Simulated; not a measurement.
# How far a parabola holds: energy against volume of cubic ReO3

Results of LDA (plane waves, PAW) for cubic ReO3. Settings: plane-wave cutoff 520 eV, 14×14×14 k mesh, Fermi–Dirac smearing 0.05 eV, no spin polarisation, scalar-relativistic PAW data made under PBE. The cell has no free parameter but its volume, all volumes share cutoff and mesh, and the runs aren't spin-polarised. Energies are free energies at the run's smearing, counted from the lowest row; static lattice.

```csv
V (Å³/atom),E (meV/atom)
12.131,?
12.389,19.03
12.647,4.58
12.905,0.00
13.163,4.26
13.422,16.43
```

Q: Using a parabola, estimate the missing E at V = 12.131 from the other rows, showing the fit.

A: With u = V - 12.9, the rows have u = -0.5110, -0.2530, 0.0050, 0.2630, 0.5220. Least squares gives E = 0.010 - 2.856·u + 66.471·u². Residuals (row less fit): 0.204, -0.407, 0.003, 0.403, -0.201; standard error 0.453 (degrees of freedom: 2). The fitted curve has its minimum at V = 12.9, where E = -0.02. Its curvature is d²E/dV² = 2 × 66.471 meV/Å⁶, so B = V0·d²E/dV² × 0.1602 = 275 GPa. At the withheld row, u = -0.7690, so E = 0.010 - 2.856 × (-0.7690) + 66.471 × (-0.7690)² = 41.515 meV/atom. The calculation gives 44.51 meV/atom, 2.995 meV/atom above the prediction (6.7 % of the range of E in the table). The row lies outside the fitted rows, so this is an extrapolation. From the scatter of the fitted rows alone, a prediction at this place has a standard error of 1.072 meV/atom, so the miss is 2.8 times that.

The residuals are curvature that a parabola lacks, not noise. A solid that stiffens under compression and softens on expansion lies above the parabola at the compressed end and under it at the expanded end, as this row does. A third-order Birch-Murnaghan fit to the whole scan has B0 = 274 GPa. Only scans are tabulated whose curvature falls smoothly with volume, and where the parabola meets the shown rows within 5 % of their range and misses the end by 0.1 meV or more.

Spin–orbit coupling is not included.
